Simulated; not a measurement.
Input file for the program: U-CCSD(T)/def2-QZVPP on NO, 2S+1 = 2, a spin state set in the input, which need not be the lowest, a point of a bond scan (R = 1.144 Å). Files ending in .json are basis or fitting sets from the Basis Set Exchange.

Input:
```yaml
crystal:
  periodic: [false, false, false]
  atoms:
    - {symbol: N, position_ang: [0.00000000, 0.00000000, 0.00000000]}
    - {symbol: O, position_ang: [0.00000000, 0.00000000, 1.14431000]}
basis:
  gaussian:
    orbitals: def2-QZVPP.json
    pivot_positions_ang: [[0.00000000, 0.00000000, 0.00000000], [0.00000000, 0.00000000, 1.14431000]]
magnetization: {spin_polarized: true, initial_magnetization: 1}
correlation: {method: ccsd_t, electrons: valence}
output: {orbitals: {seedname: ./end}}
```

Program output:

```
WARN dft: RAYON_NUM_THREADS=2 ignored (pool sized by the plan → 2); use --threads N
Functional definition: HF
integrals: 0.26 GiB planned
815 factors; integrals over basis functions are off by at most 3.7e-4 eV
mean field: 0.25 GiB planned
mean field evaluation 1: about -3517.9632 eV, gradient 1.3e1 eV
mean field evaluation 2: about -3517.9634 eV, gradient 1.3e1 eV
mean field evaluation 4: about -3518.6230 eV, gradient 3.0e0 eV
mean field evaluation 8: about -3518.6698 eV, gradient 1.8e-1 eV
mean field evaluation 16: about -3518.4759 eV, gradient 7.0e0 eV
mean field evaluation 32: about -3516.8528 eV, gradient 1.2e1 eV
mean field evaluation 64: about -3518.6679 eV, gradient 2.4e-1 eV
mean field -3518.67836245 eV, -129.3090447742 hartree, gradient 3.9e-6 eV, S^2 0.785072; 4 other end points of the search recorded, 0 dependent functions left out
2 core orbitals not correlated
reference -3518.67836245 eV, -129.3090447742 hartree; 6, 5 occupied and 106, 107 virtual orbitals, 815 factors
second order -11.53101840 eV of doubles, -0.00000000 eV of singles
coupled cluster: 0.71 GiB planned
cycle   1  -11.07584191 eV  change    4.6e-1 eV  update   9.6e-2
cycle   2  -11.47966056 eV  change   -4.0e-1 eV  update   3.3e-2
cycle   3  -11.58264846 eV  change   -1.0e-1 eV  update   2.0e-2
cycle   4  -11.57740759 eV  change    5.2e-3 eV  update   7.9e-3
cycle   5  -11.57938196 eV  change   -2.0e-3 eV  update   4.3e-3
cycle   6  -11.58032535 eV  change   -9.4e-4 eV  update   1.4e-3
cycle   7  -11.58058624 eV  change   -2.6e-4 eV  update   4.1e-4
cycle   8  -11.58068437 eV  change   -9.8e-5 eV  update   1.4e-4
cycle   9  -11.58062580 eV  change    5.9e-5 eV  update   5.0e-5
cycle  10  -11.58063136 eV  change   -5.6e-6 eV  update   2.1e-5
cycle  11  -11.58065392 eV  change   -2.3e-5 eV  update   9.2e-6
cycle  12  -11.58064515 eV  change    8.8e-6 eV  update   3.5e-6
coupled cluster: 0.71 GiB planned
perturbative correction -0.55087611 eV, -0.0202443237 hartree
Total energy: -3530.80988371 eV, -129.7548699574 hartree
```

Self-consistency was reached.

Cost: about 22 core-seconds (a rough figure).
